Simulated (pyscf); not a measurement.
`[CH3][N]([CH3])[Si]([O])([OH])[OH]` [doublet] + `[H][H]` → `[CH3][N]([CH3])[Si]([OH])([OH])[OH]` + `[H]` [doublet] (hydrogen abstraction; doublet surface; H–H broken, H–O formed). Structures and frequencies: ωB97X-D3(BJ)/def2-SVP in PySCF. Energies in kcal/mol from the separated reactants.

```csv
level,barrier,reaction energy
ωB97X-D3(BJ)/def2-TZVP,9.9,-10.2
r²SCAN/def2-TZVP,13.9,+0.4
B3LYP-D3(BJ)/def2-TZVP,13.0,-0.9
PBE0-D3(BJ)/def2-TZVP,…,-8.0
M06-2X/def2-TZVP,10.9,-12.7
HF/def2-TZVP,…,…
```

**Question.** Some entries are withheld; supply them.

**Answer.** 
- PBE0-D3(BJ)/def2-TZVP, barrier: 10.8
- HF/def2-TZVP, barrier: 12.5
- HF/def2-TZVP, reaction energy: -14.8

The functionals in the table span 4.0 kcal/mol in this barrier, from ωB97X-D3(BJ) to r²SCAN. H₃C–N(CH₃)–Si(O•)(OH)–OH lies 20.6 kcal/mol over its isomer •H₂C–N(CH₃)–Si(OH)(OH)–OH (electronic energy, ωB97M-D3(BJ)/def2-TZVP). This is the saddle that the search found; another between the same sides may lie lower. The angle at the transferred H is 161°.
